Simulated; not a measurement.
Born–Oppenheimer molecular dynamics of C₂H₅FN₂S (11 atoms, charge 0, multiplicity 1). It goes on from the last frame of an earlier run, with new velocities.

These are results of UKS PBE0-D4/STO-3G, not measurements.

```
ensemble        : NVT, Nosé–Hoover chain
time step       : 1 fs
steps asked     : 85
set temperature : 3000 K
thermostat      : time constant 100 fs, chain length 3 (defaults)
seed            : 697693
```

Frames 2 fs apart, positions in Å, forces in eV/Å.

Velocities at 0 fs (Å/ps):

```
N -3.99 -6.48 -0.07
C -4.85 2.70 2.21
S -5.34 0.34 -18.15
C 9.52 12.92 4.09
N 26.68 -8.37 23.51
F -5.59 -0.86 -1.37
H -30.04 41.84 8.68
H 24.53 9.28 92.66
H -59.62 33.72 11.76
H 41.75 -62.84 46.18
H -72.27 3.49 43.06
```

```xyz
11
Properties=species:S:1:pos:R:3:forces:R:3 time_fs=0 energy_less_start_eV=0.000 T=3000
N -1.379 -0.878 0.617 0.22 1.01 0.86
C -0.183 -0.114 1.002 0.45 0.10 0.34
S 1.573 -0.669 0.875 0.37 -1.55 0.35
C 0.704 0.543 -0.062 -1.38 0.45 -0.33
N 0.287 0.251 -1.460 1.57 -0.88 -0.54
F 1.099 1.842 0.144 0.11 1.11 -0.06
H -1.599 -1.564 1.383 0.15 -0.11 -0.06
H -1.106 -1.427 -0.213 0.15 -0.59 -0.84
H -0.294 0.510 1.895 -0.62 0.03 0.22
H -0.295 1.052 -1.793 -0.29 0.51 0.10
H 1.201 0.366 -2.004 -0.74 -0.08 -0.04
11
Properties=species:S:1:pos:R:3:forces:R:3 time_fs=2 energy_less_start_eV=1.135 T=2146
N -1.387 -0.888 0.620 -0.45 4.69 3.09
C -0.192 -0.108 1.008 -0.12 1.63 1.76
S 1.563 -0.670 0.839 0.42 -1.74 1.46
C 0.721 0.569 -0.054 -2.09 -1.41 0.37
N 0.341 0.232 -1.411 -3.79 -3.76 4.23
F 1.088 1.842 0.142 0.63 2.70 0.18
H -1.659 -1.486 1.405 -0.16 -0.82 0.94
H -1.044 -1.444 -0.077 1.48 -3.83 -4.60
H -0.420 0.571 1.913 0.50 -1.23 -1.31
H -0.237 0.955 -1.708 -3.47 3.13 -1.27
H 1.086 0.374 -1.945 7.03 0.63 -4.85
11
Properties=species:S:1:pos:R:3:forces:R:3 time_fs=4 energy_less_start_eV=0.636 T=2470
N -1.396 -0.887 0.629 1.84 -0.28 -2.28
C -0.202 -0.097 1.019 -0.15 1.47 1.30
S 1.553 -0.672 0.805 0.60 -1.90 2.60
C 0.731 0.591 -0.045 -2.00 -2.05 1.46
N 0.386 0.204 -1.355 -1.27 0.37 -4.32
F 1.078 1.847 0.139 1.04 3.97 0.50
H -1.722 -1.438 1.459 0.36 -0.43 0.24
H -0.940 -1.581 -0.084 -1.40 0.62 1.08
H -0.527 0.588 1.886 1.21 -1.08 -0.99
H -0.292 0.957 -1.663 -0.36 -0.42 -0.18
H 1.183 0.400 -2.031 0.13 -0.27 0.58
11
Properties=species:S:1:pos:R:3:forces:R:3 time_fs=6 energy_less_start_eV=1.946 T=1417
N -1.400 -0.885 0.633 2.08 -3.00 -2.59
C -0.212 -0.081 1.034 0.56 -0.26 -0.85
S 1.544 -0.677 0.774 0.84 -2.09 3.68
C 0.734 0.606 -0.031 -1.73 -1.63 2.23
N 0.428 0.176 -1.309 -1.55 2.33 -9.28
F 1.070 1.861 0.138 1.16 4.34 0.67
H -1.770 -1.405 1.520 1.04 0.33 -1.09
H -0.884 -1.703 -0.064 -2.42 2.60 2.63
H -0.590 0.567 1.825 1.00 0.37 0.89
H -0.364 0.949 -1.628 2.05 -2.31 0.26
H 1.303 0.417 -2.108 -3.01 -0.69 3.45
11
Properties=species:S:1:pos:R:3:forces:R:3 time_fs=8 energy_less_start_eV=1.798 T=1526
N -1.398 -0.892 0.630 1.38 -2.21 -0.98
C -0.220 -0.066 1.046 1.19 -1.61 -2.56
S 1.536 -0.684 0.747 1.13 -2.29 4.64
C 0.732 0.616 -0.010 -1.65 -1.02 1.84
N 0.465 0.155 -1.288 -2.09 2.04 -8.57
F 1.065 1.883 0.138 1.01 3.75 0.62
H -1.781 -1.360 1.543 0.91 0.46 -1.21
H -0.917 -1.732 0.051 -1.57 1.83 1.38
H -0.617 0.560 1.797 0.54 1.36 2.18
H -0.364 0.859 -1.585 1.80 -1.77 -0.34
H 1.315 0.410 -2.059 -2.66 -0.54 3.01
11
Properties=species:S:1:pos:R:3:forces:R:3 time_fs=10 energy_less_start_eV=1.532 T=1708
N -1.393 -0.904 0.625 -0.66 3.66 1.74
C -0.224 -0.056 1.050 0.50 -0.75 -1.40
S 1.529 -0.694 0.726 1.41 -2.44 5.33
C 0.725 0.622 0.016 -1.69 -0.45 0.25
N 0.496 0.139 -1.289 -3.68 -0.72 -1.42
F 1.062 1.912 0.139 0.68 2.44 0.45
H -1.760 -1.300 1.523 -0.21 0.11 0.36
H -1.002 -1.702 0.211 1.66 -3.33 -2.39
H -0.619 0.598 1.844 1.10 -0.06 0.61
H -0.303 0.706 -1.558 -1.52 0.67 -1.79
H 1.236 0.384 -1.906 2.42 0.87 -1.74
11
Properties=species:S:1:pos:R:3:forces:R:3 time_fs=12 energy_less_start_eV=1.874 T=1455
N -1.389 -0.907 0.624 0.03 3.13 0.12
C -0.227 -0.048 1.051 0.33 -0.09 0.20
S 1.524 -0.707 0.712 1.52 -2.31 5.57
C 0.712 0.628 0.043 -1.58 0.65 -1.56
N 0.516 0.120 -1.295 -4.19 -2.15 2.51
F 1.060 1.946 0.141 0.26 0.83 0.35
H -1.746 -1.234 1.518 -1.15 -0.18 1.87
H -1.034 -1.783 0.293 1.52 -2.13 -1.82
H -0.580 0.634 1.915 1.29 -1.38 -1.00
H -0.299 0.575 -1.598 -3.03 1.68 -2.32
H 1.253 0.395 -1.819 4.98 1.95 -3.94
11
Properties=species:S:1:pos:R:3:forces:R:3 time_fs=14 energy_less_start_eV=1.622 T=1663
N -1.385 -0.902 0.624 0.53 -2.35 -0.07
C -0.229 -0.041 1.051 1.05 -0.60 0.64
S 1.520 -0.722 0.703 1.33 -1.75 5.28
C 0.694 0.635 0.066 -0.95 2.00 -2.85
N 0.527 0.097 -1.295 -0.51 1.65 -3.66
F 1.059 1.982 0.144 -0.15 -0.60 0.38
H -1.771 -1.175 1.575 -0.35 0.08 -0.10
H -1.011 -1.938 0.308 -0.43 3.25 0.50
H -0.494 0.621 1.952 0.70 -1.34 -1.00
H -0.391 0.502 -1.718 1.53 0.21 -0.15
H 1.429 0.469 -1.863 -2.77 -0.55 1.03
11
Properties=species:S:1:pos:R:3:forces:R:3 time_fs=16 energy_less_start_eV=2.359 T=1073
N -1.379 -0.902 0.623 -0.29 -2.87 1.57
C -0.227 -0.036 1.053 1.76 -2.08 -0.57
S 1.518 -0.740 0.702 0.81 -0.82 4.56
C 0.673 0.649 0.079 -0.04 2.40 -3.60
N 0.535 0.078 -1.305 -0.16 2.60 -5.04
F 1.057 2.017 0.148 -0.50 -1.70 0.35
H -1.810 -1.112 1.628 0.46 0.08 -1.97
H -1.000 -1.980 0.337 -0.70 3.91 0.91
H -0.382 0.559 1.955 -0.19 -0.20 0.59
H -0.434 0.440 -1.847 3.20 0.00 1.36
H 1.517 0.527 -1.879 -4.36 -1.32 1.85
11
Properties=species:S:1:pos:R:3:forces:R:3 time_fs=18 energy_less_start_eV=1.646 T=1641
N -1.375 -0.910 0.627 -0.93 1.04 2.34
C -0.220 -0.038 1.054 1.79 -2.83 -1.45
S 1.518 -0.759 0.706 0.21 0.20 3.69
C 0.652 0.670 0.081 0.69 1.60 -3.90
N 0.542 0.066 -1.328 -0.36 2.36 -3.00
F 1.054 2.049 0.152 -0.77 -2.39 0.22
H -1.834 -1.047 1.611 0.24 -0.28 -1.63
H -1.012 -1.882 0.398 0.34 0.46 0.04
H -0.276 0.488 1.980 -0.67 0.43 1.51
H -0.360 0.379 -1.927 2.04 0.40 1.43
H 1.444 0.537 -1.828 -2.58 -0.99 0.74
11
Properties=species:S:1:pos:R:3:forces:R:3 time_fs=20 energy_less_start_eV=2.106 T=1281
N -1.373 -0.914 0.637 -1.18 7.09 1.08
C -0.206 -0.048 1.050 1.48 -1.76 0.33
S 1.517 -0.777 0.714 -0.31 1.08 2.75
C 0.633 0.696 0.070 1.06 0.19 -3.53
N 0.548 0.060 -1.358 -3.03 -1.24 3.70
F 1.050 2.076 0.157 -0.94 -2.78 -0.02
H -1.851 -0.993 1.538 -1.13 -0.61 1.00
H -1.007 -1.778 0.458 2.33 -5.47 -1.29
H -0.194 0.430 2.054 -0.84 -0.23 -0.31
H -0.217 0.335 -1.958 -2.42 1.35 -0.71
H 1.289 0.517 -1.756 4.99 2.38 -3.01
11
Properties=species:S:1:pos:R:3:forces:R:3 time_fs=22 energy_less_start_eV=1.906 T=1420
N -1.374 -0.901 0.650 2.00 1.26 -1.81
C -0.189 -0.064 1.048 1.41 -0.71 2.01
S 1.516 -0.794 0.725 -0.61 1.75 1.77
C 0.618 0.723 0.048 1.21 -0.79 -2.37
N 0.548 0.051 -1.380 0.50 -0.11 3.24
F 1.044 2.097 0.162 -1.01 -2.93 -0.21
H -1.910 -0.962 1.500 -1.36 -0.69 2.01
H -0.930 -1.842 0.479 -0.56 -0.07 0.07
H -0.144 0.365 2.118 -0.90 -0.37 -1.73
H -0.160 0.341 -2.014 -3.78 1.67 -1.35
H 1.296 0.574 -1.783 3.12 0.98 -1.62
```

Of the whole run (85 fs, mean temperature of the second half 1629 K): The conserved energy wandered by up to 12.9 meV per atom (net 10.4 meV per atom), which is poor conservation. The mean temperature of the second half is 46 % below the set value. A run of 0.085 ps of so small a system gives no equilibrium averages. Limits of this set-up: minimal basis.

The run took 9.3 min on 1 thread of Intel(R) Xeon(R) Platinum 8259CL CPU @ 2.50GHz (Skylake/Cascade Lake), on a shared host, peak memory 0.17 GiB.
